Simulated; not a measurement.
Tetradymite Bi2Te3: interlayer binding energy by level of theory

No measured value is used here.

Q: Put these levels in order of the interlayer binding energy that they give for tetradymite Bi2Te3, smallest first: PBE, rVV10, r²SCAN+rVV10.

A: PBE (2.3 meV/Å²), r²SCAN+rVV10 (18.9 meV/Å²), rVV10 (26.5 meV/Å²)

Unless a cell is named, each level is at its own relaxed cell (PBE 36.66, rVV10 36.17, r²SCAN+rVV10 35.00 Å³/atom).

Density-functional levels without +SOC have no spin–orbit coupling. PBE: the cell comes from a level without a dispersion term, which matters for the spacing of layers, chains or molecules. Each level is taken at its own relaxed cell. The program's density-functional and Hartree–Fock values are scalar-relativistic unless marked +SOC, with PAW data made under PBE.
